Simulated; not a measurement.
The input, for the program:

```yaml
crystal:
  periodic: [false, false, false]
  atoms:
    - {symbol: Ta, position_ang: [0.000000, 0.000000, 0.000000]}
    - {symbol: H, position_ang: [0.000000, 0.000000, 2.464000]}
basis:
  gaussian: {orbitals: def2-SVP}
correlation: {method: sc_nevpt2, electrons: outside_noble_gas, active_space: {window: {electrons: 6, orbitals: 7}, shells: [{species: H, l: s, shell: 1}, {species: Ta, l: s, shell: 6}, {species: Ta, l: d, shell: 5}]}}
```

```sh
$ dft run in.yaml --threads 1 --pin off --events-out ev --progress --plain --max-ram 2393MiB
```

The program prints:

```
654 factors; integrals over basis functions are off by at most 1.5e-7 eV
mean field evaluation 1: about -1540.6299 eV, gradient 1.9e1 eV
mean field evaluation 2: about -1540.6354 eV, gradient 1.9e1 eV
mean field evaluation 4: about -1542.8704 eV, gradient 2.6e0 eV
mean field evaluation 8: about -1543.0843 eV, gradient 5.1e-1 eV
mean field evaluation 16: about -1543.0953 eV, gradient 1.5e-6 eV
mean field evaluation 32: about -1543.2549 eV, gradient 5.9e-1 eV
mean field evaluation 64: about -1543.2664 eV, gradient 3.9e-5 eV
mean field evaluation 96: about -1540.7724 eV, gradient 3.7e-5 eV
mean field evaluation 128: about -1540.9594 eV, gradient 1.9e0 eV
mean field evaluation 160: about -1543.2663 eV, gradient 1.3e-1 eV
mean field evaluation 192: about -1537.4843 eV, gradient 9.5e0 eV
mean field evaluation 224: about -1543.0846 eV, gradient 5.0e-1 eV
mean field -1543.26644956 eV, -56.7139959576 hartree, gradient 2.2e-6 eV, S^2 0.000000; 15 other end points of the search recorded, 0 dependent functions left out; unrestricted orbitals would lower it
reference -1543.26644956 eV, -56.7139959576 hartree; 7, 7 occupied and 30, 30 virtual orbitals, 654 factors
state -1545.24806273 eV, -56.7868188985 hartree
state -1545.24806273 eV, -56.7868188985 hartree; corrected -1546.48791653 eV, -56.8323826853 hartree
Total energy: -1546.48791653 eV, -56.8323826853 hartree
Checks for a lower state left out: starts, orbital_swaps
```

Ran on 1 thread of Arm Neoverse V2, shared host: 1.4 s wall, 0.16 GiB peak host memory.
